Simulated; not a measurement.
Breaking the N1–H2 bond in NH2 (SMILES [NH2]) (multiplicity 2 held, fragments rigid). Energies count from the point at 1.028 Å.
Geometry at that point (charge 0, multiplicity 2):
```xyz
3

N     -0.001     0.142     0.000
H     -0.804    -0.500     0.000
H      0.808    -0.493     0.000
```

| level | energy at R = 3.291 Å (eV) | cost |
|---|---|---|
| RO-HF/cc-pVTZ | 8.566 | - |
| U-HF/cc-pVTZ | 2.845 | - |
| RO-PBE/cc-pVTZ | 5.972 | - |
| U-PBE/cc-pVTZ | 4.296 | ×1 |
| RO-r2SCAN/cc-pVTZ | 6.420 | - |
| U-r2SCAN/cc-pVTZ | 4.257 | ×2 |
| RO-B3LYP/cc-pVTZ | 6.509 | - |
| U-B3LYP/cc-pVTZ | 4.282 | ×0.9 |
| RO-wB97X-V/cc-pVTZ | 7.570 | - |
| U-wB97X-V/cc-pVTZ | 4.280 | ×3 |
| RO-MP2/cc-pVTZ | 6.042 | - |
| U-MP2/cc-pVTZ | 4.148 | - |
| RO-SCS-MP2/cc-pVTZ | 5.542 | - |
| U-SCS-MP2/cc-pVTZ | 4.232 | - |
| U-CCSD/cc-pVTZ | 4.108 | - |
| U-CCSD(T)/cc-pVTZ | 4.159 | ×2 |
| CASSCF(3,3)/cc-pVTZ | 3.468 | - |
| SC-NEVPT2 on CASSCF(3,3)/cc-pVTZ | 4.112 | - |
| FIC-NEVPT4(SD) on CASSCF(3,3)/cc-pVTZ | 4.113 | - |
| FIC-MRCISD on CASSCF(3,3)/cc-pVTZ | 4.082 | - |
| FIC-MRCISD+Q on CASSCF(3,3)/cc-pVTZ | 4.128 | - |

The rows run from 2.845 (U-HF/cc-pVTZ) to 8.566 eV (RO-HF/cc-pVTZ). In cc-pVTZ the value moves U-HF 2.845, U-MP2 4.148, U-CCSD 4.108, U-CCSD(T) 4.159, a shift of 1.314 from U-HF to U-CCSD(T). The 4 U-functionals in cc-pVTZ without D3 or D4 span 0.039, from U-r2SCAN to U-PBE.

R- and RO- levels are restricted; in cc, def2 and unpolarised 6-31G sets they are followed outwards from rest. U- levels take the lowest unrestricted solution at each point, which mixes spins at long bonds. Active spaces are followed from a long bond inwards. Curves can end on different states.

Correlated levels freeze the cores.

Doubts at one or more of the structures used: a restricted determinant that unrestricted orbitals would lower (RO-HF/cc-pVTZ, RO-PBE/cc-pVTZ, RO-r2SCAN/cc-pVTZ, RO-B3LYP/cc-pVTZ, RO-wB97X-V/cc-pVTZ, RO-MP2/cc-pVTZ, RO-SCS-MP2/cc-pVTZ); a spin-contaminated determinant (U-HF/cc-pVTZ, U-PBE/cc-pVTZ, U-r2SCAN/cc-pVTZ, U-B3LYP/cc-pVTZ, U-wB97X-V/cc-pVTZ, U-MP2/cc-pVTZ, U-SCS-MP2/cc-pVTZ, U-CCSD/cc-pVTZ, U-CCSD(T)/cc-pVTZ).

Run with Gaussian orbitals.

Costs are rough ratios of core time to U-PBE/cc-pVTZ (about 2.9 s over the structures, on one shared machine); a dash marks a level with no comparable run of its own.
